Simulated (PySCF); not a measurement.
# C5H7N: core ionisation energies

C5H7N.
Z-matrix (Å and degrees, GFN2-xTB geometry), rows numbered from 1:
```
C 
N   1  1.4344
C   2  1.3583  1  125.62
C   3  1.3684  2  108.67  1  -177.88
C   4  1.4074  3  106.99  2     0.20
C   2  1.3583  1  125.65  3  -177.13
H   1  1.0901  2  109.86  3  -152.13
H   1  1.0951  2  111.16  3    87.71
H   1  1.0902  2  109.90  3   -32.42
H   3  1.0728  2  121.13  1     2.36
H   4  1.0720  3  126.43  2  -179.50
H   5  1.0721  4  126.59  3  -179.75
H   6  1.0729  2  121.13  1    -2.38
```

The calculation used PySCF, delta-SCF UKS SCAN, pcX-2 on the ionised atom, pcseg-1 elsewhere, spin-free X2C. Each binding energy is the total energy of the core-ionised species, with the hole localised on one atom, minus that of the ground state; both are solved self-consistently, so orbital relaxation is included.

Problem. What binding energy does each computed site have?

Solution. 
```
atom(s)                                                     bonded to  level  binding energy (eV)  above the level's lowest (eV)  count
  C4/C5                            2 C (aromatic in the SMILES) and H   C 1s               289.50                           0.00      2
  C3/C6  N (aromatic in the SMILES), C (aromatic in the SMILES) and H   C 1s               290.34                          +0.84      2
     C1                                                     N and 3 H   C 1s               292.17                          +2.67      1
     N2                            2 C (aromatic in the SMILES) and C   N 1s               405.99                           0.00      1
```

The listed C 1s values span 2.67 eV, from C4/C5 (bonded to 2 C (aromatic in the SMILES) and H) to C1 (bonded to N and 3 H). The widest gap between neighbouring values is 1.83 eV, between 290.34 and 292.17 eV.

Problem. Express the binding energy of C 1s of C3/C6 in atomic units and per mole.

Solution. 290.34 eV = 10.6698 Eh = 28014 kJ/mol.

Problem. What is the longest wavelength that can ionise C 1s of C3/C6 vertically?

Solution. λ = hc/E = 12398.42 eV Å / 290.34 eV = 42.703 Å.

The first atom of each set that the bonding makes equivalent was ionised and stands for the set. Isolated species at its GFN2-xTB geometry, gas phase.

Time: 28 s. Hardware: one thread of an Arm Neoverse V2, no GPU (shared host).
